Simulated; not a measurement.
Input file for the program: R-wB97M-V/def2-TZVPPD on CH2O (SMILES C=O) with ghost functions, monomers drawn apart or pushed together. Files ending in .json are basis or fitting sets from the Basis Set Exchange.

Input:
```yaml
crystal:
  periodic: [false, false, false]
  atoms:
    - {symbol: C, position_ang: [0.57428485, -0.03367136, -0.12531742]}
    - {symbol: O, position_ang: [0.11132534, 0.85422590, 0.54078770]}
    - {symbol: H, position_ang: [0.63669254, 0.04195598, -1.22500207]}
    - {symbol: H, position_ang: [0.95877273, -0.96557360, 0.32760849]}
basis:
  gaussian:
    orbitals: def2-TZVPPD.json
    ghost_atoms:
      - {symbol: C, position_ang: [-0.04788949, 0.29201960, 5.25217897]}
      - {symbol: N, position_ang: [0.00906867, -0.04487943, 6.34706613]}
      - {symbol: H, position_ang: [-0.09322187, 0.59143514, 4.21929301]}
hamiltonian:
  xc: {name: wB97M-V}
scf: {lower_state_search: off}
```

It printed:

```
WARN dft: RAYON_NUM_THREADS=1 ignored (pool sized by the plan → 1); use --threads N
Functional definition: wB97M-V
these checks for a lower state are left out or cut short: stability, starts, cluster_reference, orbital_swaps, neighbouring_geometries, increment
integrals: 0.10 GiB planned
861 factors; their error is unknown
integrals: 0.13 GiB planned
259 factors; integrals over basis functions are off by at most 6.4e-5 eV
mean field: 0.88 GiB planned
mean field evaluation 1: about -3113.3313 eV, gradient 3.9e1 eV
mean field evaluation 2: about -3111.3865 eV, gradient 5.4e1 eV
mean field evaluation 4: about -3115.9636 eV, gradient 1.3e0 eV
mean field evaluation 8: about -3115.9657 eV, gradient 4.0e-1 eV
mean field evaluation 16: about -3115.9659 eV, gradient 9.6e-6 eV
mean field -3115.96589392 eV, -114.5096345242 hartree, gradient 9.6e-6 eV, S^2 0.000000; 0 other end points of the search recorded, 0 dependent functions left out
reference -3115.96594055 eV, -114.5096362377 hartree; 8, 8 occupied and 194, 194 virtual orbitals, 861 factors
Total energy: -3115.96594055 eV, -114.5096362377 hartree
Checks for a lower state left out: stability, starts, cluster_reference, orbital_swaps, neighbouring_geometries, increment
```

The calculation finished and met its thresholds.

Cost: very roughly 4 core-seconds.
